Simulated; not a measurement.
in.yaml

```yaml
crystal:
  periodic: [false, false, false]
  atoms:
    - {symbol: B, position_ang: [0.000000, 0.000000, 1.715667]}
    - {symbol: Al, position_ang: [0.000000, 0.000000, -0.069333]}
    - {symbol: H, position_ang: [0.000000, 0.000000, -1.646333]}
basis:
  gaussian: {orbitals: def2-TZVPP}
magnetization: {spin_polarized: false, initial_magnetization: 3}
correlation: {method: fci, electrons: all}
scf: {lower_state_search: full}
output: {forces: true}
```

```sh
$ dft run in.yaml --threads 1 --pin off --events-out ev --progress --plain --max-ram 2393MiB
```

(1) One thing in this input was set wrong on purpose, beside settings that are merely unusual. What is the gravest fault, and what does the program do?

## Answers

(1) Too large for memory. How the run ends: out of memory.
```
1006 factors; integrals over basis functions are off by at most 2.5e-7 eV
mean field evaluation 1: about -7264.7405 eV, gradient 9.5e0 eV
mean field evaluation 2: about -7264.7432 eV, gradient 9.5e0 eV
mean field evaluation 4: about -7266.2127 eV, gradient 2.2e0 eV
mean field evaluation 8: about -7266.2898 eV, gradient 1.4e-1 eV
mean field evaluation 16: about -7238.2567 eV, gradient 5.8e1 eV
mean field evaluation 32: about -7266.2154 eV, gradient 2.4e0 eV
mean field evaluation 64: about -7266.2902 eV, gradient 6.0e-2 eV
mean field -7266.29038023 eV, -267.0312462051 hartree, gradient 3.8e-6 eV, S^2 3.750000; 5 other end points of the search recorded, 0 dependent functions left out
mean field evaluation 96: about -7264.9291 eV, gradient 8.1e0 eV
reference -7266.29038023 eV, -267.0312462051 hartree; 11, 8 occupied and 76, 79 virtual orbitals, 1006 factors
Error: with the densities for the forces the run needs 4.73 GiB of the host's memory, and 2.33 GiB are given
refused for memory
```

Time and hardware: the calculation behind this (3 atoms in its input) lasted 4.2 s of wall time on one thread of Arm Neoverse N1. The machine was shared, and the program was a development build.
